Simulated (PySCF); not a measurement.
Gas-phase reaction: AlH(CH3)2 + 6 C3H4 (allene) → AlH + 5 C4H6 (cyclic)

Computed with PySCF and rigid-rotor harmonic-oscillator thermochemistry at 1 bar. † marks an energy on the PBE0/def2-TZVP geometry and frequencies. MP2 freezes the core. All species are closed-shell singlets. B3LYP is the form with VWN-RPA correlation. AlH(CH3)2: computed as isolated molecules; such fragments, hydroxides, amides, oligomers or adducts are transient or little studied in the gas. MP2 isn't extrapolated to the basis-set limit.

r2SCAN/def2-TZVP† gives ΔH°(298 K) = -4 kJ.

### Question
What do M06-2X/def2-TZVP†, MP2/def2-SVP†, B3LYP/def2-TZVP† give?

### Answer
M06-2X/def2-TZVP†: -52 kJ; MP2/def2-SVP†: -204 kJ; B3LYP/def2-TZVP†: 58 kJ. For scale, ΔH°(298 K) is -4 kJ at this level, -79 kJ at ωB97M-V/def2-TZVP†, and runs from -204 to 143 kJ over the 19 levels computed.
